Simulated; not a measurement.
**Molecular dynamics of C2H4 + F, charge -1**

Input:

```yaml
crystal:
  periodic: [false, false, false]
  atoms:
    - { symbol: F, position_ang: [-0.05169, 0.745173, -2.46581] }
    - { symbol: C, position_ang: [0.397352, -0.068524, 0.963906] }
    - { symbol: C, position_ang: [-0.379263, -0.186347, -0.120449] }
    - { symbol: H, position_ang: [0.174401, -0.510623, 1.952741] }
    - { symbol: H, position_ang: [1.341119, 0.500004, 0.927714] }
    - { symbol: H, position_ang: [-0.183088, 0.306281, -1.318489] }
    - { symbol: H, position_ang: [-1.298729, -0.785964, 0.060387] }
total_charge: -1
basis:
  gaussian: { orbitals: def2-SVP }
hamiltonian:
  xc: cam_b3lyp
  dispersion: d4
md:
  timestep: 0.5
  n_steps: 150
  ensemble: nve
  temperature: 1000.0
  initial_velocities: maxwell_boltzmann
  seed: 994068
  masses: [{ species: H, mass: 2.014 }]
scf:
  lower_state_search: "off"
```

Run as:

```bash
$ dft run input.yaml --threads 1 --pin off --max-ram 2048MiB --backend cpu --events-out ev --progress --plain --runs-dir out
```

It starts from a relaxed structure.

Output, in part (one step line in 6, the closing report, with atoms numbered from 0; the dipole of an ion depends on the origin):

```
md step     0: t =     0.00 fs  T =  1000.0 K  F+E_penalty+E_count = -4848.93634383 eV  E_kin = 0.646300 eV  conserved = -4848.29004384 eV  (13 SCF iters)
md step     6: t =     3.00 fs  T =   790.0 K  F+E_penalty+E_count = -4848.79935431 eV  E_kin = 0.510563 eV  conserved = -4848.28879100 eV  (20 SCF iters)
md step    12: t =     6.00 fs  T =   781.8 K  F+E_penalty+E_count = -4848.79468607 eV  E_kin = 0.505250 eV  conserved = -4848.28943588 eV  (21 SCF iters)
md step    18: t =     9.00 fs  T =   707.9 K  F+E_penalty+E_count = -4848.74700999 eV  E_kin = 0.457532 eV  conserved = -4848.28947807 eV  (22 SCF iters)
md step    24: t =    12.00 fs  T =   575.3 K  F+E_penalty+E_count = -4848.66048742 eV  E_kin = 0.371797 eV  conserved = -4848.28869029 eV  (22 SCF iters)
md step    30: t =    15.00 fs  T =   733.1 K  F+E_penalty+E_count = -4848.76378829 eV  E_kin = 0.473803 eV  conserved = -4848.28998508 eV  (21 SCF iters)
md step    36: t =    18.00 fs  T =   568.8 K  F+E_penalty+E_count = -4848.65630378 eV  E_kin = 0.367616 eV  conserved = -4848.28868809 eV  (22 SCF iters)
md step    42: t =    21.00 fs  T =   668.0 K  F+E_penalty+E_count = -4848.72153354 eV  E_kin = 0.431754 eV  conserved = -4848.28977935 eV  (21 SCF iters)
md step    48: t =    24.00 fs  T =   522.3 K  F+E_penalty+E_count = -4848.62686887 eV  E_kin = 0.337572 eV  conserved = -4848.28929717 eV  (22 SCF iters)
md step    54: t =    27.00 fs  T =   391.1 K  F+E_penalty+E_count = -4848.54164442 eV  E_kin = 0.252746 eV  conserved = -4848.28889866 eV  (21 SCF iters)
md step    60: t =    30.00 fs  T =   470.0 K  F+E_penalty+E_count = -4848.59365000 eV  E_kin = 0.303780 eV  conserved = -4848.28987013 eV  (21 SCF iters)
md step    66: t =    33.00 fs  T =   274.7 K  F+E_penalty+E_count = -4848.46627015 eV  E_kin = 0.177565 eV  conserved = -4848.28870531 eV  (22 SCF iters)
md step    72: t =    36.00 fs  T =   363.7 K  F+E_penalty+E_count = -4848.52469420 eV  E_kin = 0.235039 eV  conserved = -4848.28965487 eV  (21 SCF iters)
md step    78: t =    39.00 fs  T =   288.2 K  F+E_penalty+E_count = -4848.47541802 eV  E_kin = 0.186283 eV  conserved = -4848.28913530 eV  (22 SCF iters)
md step    84: t =    42.00 fs  T =   321.6 K  F+E_penalty+E_count = -4848.49709685 eV  E_kin = 0.207846 eV  conserved = -4848.28925107 eV  (22 SCF iters)
md step    90: t =    45.00 fs  T =   369.2 K  F+E_penalty+E_count = -4848.52825981 eV  E_kin = 0.238583 eV  conserved = -4848.28967680 eV  (21 SCF iters)
md step    96: t =    48.00 fs  T =   231.8 K  F+E_penalty+E_count = -4848.43860899 eV  E_kin = 0.149813 eV  conserved = -4848.28879563 eV  (21 SCF iters)
md step   102: t =    51.00 fs  T =   355.1 K  F+E_penalty+E_count = -4848.51922716 eV  E_kin = 0.229503 eV  conserved = -4848.28972451 eV  (22 SCF iters)
md step   108: t =    54.00 fs  T =   248.2 K  F+E_penalty+E_count = -4848.44943492 eV  E_kin = 0.160400 eV  conserved = -4848.28903486 eV  (22 SCF iters)
md step   114: t =    57.00 fs  T =   285.7 K  F+E_penalty+E_count = -4848.47406028 eV  E_kin = 0.184617 eV  conserved = -4848.28944375 eV  (22 SCF iters)
md step   120: t =    60.00 fs  T =   298.8 K  F+E_penalty+E_count = -4848.48240547 eV  E_kin = 0.193130 eV  conserved = -4848.28927532 eV  (22 SCF iters)
md step   126: t =    63.00 fs  T =   346.7 K  F+E_penalty+E_count = -4848.51328873 eV  E_kin = 0.224055 eV  conserved = -4848.28923356 eV  (22 SCF iters)
md step   132: t =    66.00 fs  T =   447.2 K  F+E_penalty+E_count = -4848.57857673 eV  E_kin = 0.289021 eV  conserved = -4848.28955547 eV  (22 SCF iters)
md step   138: t =    69.00 fs  T =   385.9 K  F+E_penalty+E_count = -4848.53834002 eV  E_kin = 0.249412 eV  conserved = -4848.28892770 eV  (22 SCF iters)
md step   144: t =    72.00 fs  T =   488.2 K  F+E_penalty+E_count = -4848.60514682 eV  E_kin = 0.315511 eV  conserved = -4848.28963588 eV  (21 SCF iters)
md step   150: t =    75.00 fs  T =   434.3 K  F+E_penalty+E_count = -4848.56982723 eV  E_kin = 0.280686 eV  conserved = -4848.28914164 eV  (22 SCF iters)
Total energy: -4848.56991184 eV, -178.1816577814 hartree
Atom 0 at    -0.218591     0.706733    -2.674691 Å, force     0.162224    -0.040992     0.406662 eV/Å
Atom 1 at     0.269140    -0.146541     1.206888 Å, force     1.331429     0.808871    -1.132483 eV/Å
Atom 2 at    -0.061243    -0.042949    -0.096511 Å, force     1.526310     1.305709     0.848861 eV/Å
Atom 3 at    -0.125960    -0.929519     1.820065 Å, force    -0.727155    -0.535310     0.746839 eV/Å
Atom 4 at     1.123091     0.423352     1.694743 Å, force    -0.859206    -0.442767    -0.678266 eV/Å
Atom 5 at     0.330166     0.567247    -0.971065 Å, force    -0.180607     0.118073     0.203182 eV/Å
Atom 6 at    -0.851156    -0.578687    -0.542822 Å, force    -1.252996    -1.213584    -0.394795 eV/Å
Dipole moment:     0.096945    -0.380505     1.236972 e Å
```

All steps were run. The conserved energy stayed within 0.21 meV per atom of its start (net change 0.13 meV per atom), so the integration is sound. A run of 0.075 ps of so small a system gives no equilibrium averages. Limits of this set-up: an anion without diffuse functions.

The same pairs are bonded in the first frame and the last. Pairs count as bonded within 1.25 times the sum of covalent radii (0.12 Å more for H–H).

Last frame:

```xyz
7
Properties=species:S:1:pos:R:3
F -0.219 0.707 -2.675
C 0.269 -0.146 1.207
C -0.061 -0.043 -0.097
H -0.126 -0.929 1.820
H 1.123 0.423 1.695
H 0.330 0.567 -0.971
H -0.851 -0.579 -0.543
```

The run took 2.9 min on 1 thread of Arm Neoverse V1 (shared host), peak memory 0.1 GiB.
